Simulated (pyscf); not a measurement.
This saddle point was located with ωB97X-D3(BJ)/def2-SVP in PySCF.

```
C
F 1 1.3408
C 1 1.3530 2 118.91
F 3 1.3375 1 119.35 2 -175.51
H 3 1.0930 4 115.42 1 173.37
H 1 1.0931 2 115.22 3 -159.63
C 1 2.3080 6 87.48 2 95.11
H 7 1.0934 1 97.26 6 -161.00
H 7 1.0936 8 117.32 1 108.60
H 7 1.0942 8 116.74 9 146.88
```
Charge 0, spin multiplicity 2.

Surface: doublet, charge 0. Lowest wavenumbers (cm⁻¹): 546i, 94, 108, 254, 299.

Question: Name the species on either side of this saddle.

Answer: trans-F–CH=CH–F + methyl (CH₃•) ⇌ H₃C–CH(F)–CH•–F, an addition read from left to right: none broken and C–C formed. At ωB97M-D3(BJ)/def2-TZVP it lies +6.0 kcal/mol from the left side and +41.8 kcal/mol from the right (each side as separated species at their lowest minima found). On the product side the descent ends in a point that may be a rotor saddle (no frequency run), 2.0 kcal/mol over the lowest minimum found and 41.9 kcal/mol under the saddle at ωB97X-D3(BJ)/def2-TZVP. This trans-F–CH=CH–F (not the cis form) lies 11.0 kcal/mol over its isomer H₂C=C(F)–F (electronic energy, ωB97M-D3(BJ)/def2-TZVP). H₃C–CH(F)–CH•–F lies 8.1 kcal/mol over its isomer •H₂C–C(CH₃)(F)–F (electronic energy, ωB97M-D3(BJ)/def2-TZVP). One saddle was located; it need not be the lowest between these sides.
